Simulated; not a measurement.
Results of BLYP (plane waves, PAW) for cubic perovskite KNbO3 (cubic high-temperature phase).

Settings: plane-wave cutoff 520 eV, 8×8×8 k mesh, Fermi–Dirac smearing 0.01 eV, no spin polarisation, scalar-relativistic PAW data made under PBE.

Computed points:

| V (Å³/atom) | E − E_lowest (meV/atom) | P (GPa) |
|---|---|---|
| 12.593 | 27.91 | 11.78 |
| 12.861 | 11.93 | 7.41 |
| 13.128 | 2.87 | 3.50 |
| 13.396 | 0.00 | 0.00 |
| 13.664 | 2.67 | -3.13 |
| 13.932 | 10.30 | -5.94 |
| 14.200 | 22.36 | -8.44 |

### Question
Fit the third-order Birch–Murnaghan equation and give B0 and B′.

### Answer
V0 = 13.396 Å³/atom, B0 = 165 GPa, B′ = 4.5 (fit to the energies at full precision).

Note: the relaxation could not lower the start's symmetry, so the cell can be a saddle point above a distorted one.

Static lattice: no zero-point or thermal effects.
